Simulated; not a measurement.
Input for the program: FCI/cc-pV(T+d)Z on SiH, 2S+1 = 2, a point of a bond scan (R = 3.059 Å). Files ending in .json are basis or fitting sets from the Basis Set Exchange.

Input:
```yaml
crystal:
  periodic: [false, false, false]
  atoms:
    - {symbol: Si, position_ang: [-0.00000000, -0.00000000, -0.10197149]}
    - {symbol: H, position_ang: [0.00000000, 0.00000000, 2.95717319]}
basis:
  gaussian:
    orbitals: cc-pV_T+d_Z.json
magnetization: {spin_polarized: false, initial_magnetization: 1}
correlation: {method: fci, electrons: outside_noble_gas}
```

**Question.** What total energy does the run end on?

**Answer.** -289.4457 hartree.

**Question.** How many basis functions does it have, and what does it roughly cost on one machine?

**Answer.** 53 functions; around 2.2 core-minutes (rough).
